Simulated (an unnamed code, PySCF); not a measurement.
acetic acid cation (C2H4O2), SMILES CC(=O)O (connectivity only; charge and spin as stated), charge +1, multiplicity 2. Atoms are numbered in the order given.

```xyz
8

C      0.5301    -1.2697     0.0000
C     -0.0629     0.1013     0.0000
O      0.6937     1.1375     0.0000
O     -1.3122     0.1622     0.0000
H     -0.2354    -2.0594     0.0000
H      1.1534    -1.3400     0.9110
H      1.1534    -1.3400    -0.9110
H      0.2269     2.0025     0.0000
```
Charge +1, spin multiplicity 2.

Coordinates come from a B3LYP-D3(BJ)/def2-SVP optimisation. The spin state was assumed, not searched. The values are those of a single conformer.

Two levels are set side by side: PBE-D3(BJ)/def2-SVP (unnamed code) and B3LYP-D3(BJ)/def2-SVP (unnamed code). Each level has its own optimised geometry; the coordinates shown are those of the second. Frequencies come from the Hessian of PySCF at each geometry. Differences are taken from unrounded values.

| quantity | B3LYP-D3(BJ) | PBE-D3(BJ) | PBE-D3(BJ) minus B3LYP-D3(BJ) |
|---|---|---|---|
| mean bond length (Å) | 1.189 | 1.197 | 0.008 |
| bond C1–C2 (Å) | 1.494 | 1.499 | 0.005 |
| bond C2–O3 (Å) | 1.283 | 1.296 | 0.013 |
| bond C2–O4 (Å) | 1.251 | 1.248 | -0.003 |
| bond C1–H5 (Å) | 1.100 | 1.110 | 0.010 |
| bond C1–H6 (Å) | 1.106 | 1.116 | 0.010 |
| bond C1–H7 (Å) | 1.106 | 1.116 | 0.010 |
| bond O3–H8 (Å) | 0.983 | 0.991 | 0.009 |
| highest harmonic wavenumber (cm⁻¹) | 3632 | 3529 | -103 |
| mean harmonic wavenumber (cm⁻¹) | 1448 | 1399 | -49 |
| zero-point energy (kcal/mol) | 37.27 | 36.00 | -1.26 |

GGA bonds tend to be longer and softer than those of functionals with exact exchange. Differences between two approximate levels are no errors against the true value.
